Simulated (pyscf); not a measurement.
# Routes from H₃C–Si•(CH₃)–Cl

Candidate steps break at most two bonds and form at most two. Each was searched with GFN2-xTB (tblite) first. Structures and frequencies: ωB97X-D3(BJ)/def2-SVP in PySCF. Energies: ωB97M-D3(BJ)/def2-TZVP, kcal/mol, from the reactant's lowest minimum found, doublet surface; ΔG‡ with ideal gas, 1 atm, RRHO with modes under 100 cm⁻¹ raised to 100, one conformer, R ln 2 for chiral ones without a mode under 150 cm⁻¹.

```json
[
 {"products": "•H₂C–SiH(CH₃)–Cl", "type": "hydrogen shift", "ΔE‡": "49.5", "ΔE": "+10.1", "ΔG‡ 298 K": "45.7", "ΔG‡ 900 K": "46.1", "ν‡ (cm⁻¹)": "1839i"},
 {"products": "[H₂C=Si–CH₃]• + HCl", "type": "elimination", "ΔE‡": "77.0", "ΔE": "+78.8", "ΔG‡ 298 K": "–", "ΔG‡ 900 K": "–", "ν‡ (cm⁻¹)": "276i"}
]
```

A dash marks a saddle under its separated products, where this table gives no free-energy barrier. Row 2: On the product side the descent ends in a complex, 6.3 kcal/mol under the separated species and 3.3 kcal/mol under the saddle at ωB97X-D3(BJ)/def2-TZVP. 

Plain bond fissions and candidates not yet searched are not listed, and one of them may be faster. Each barrier is that of the saddle found; lower ones may exist.
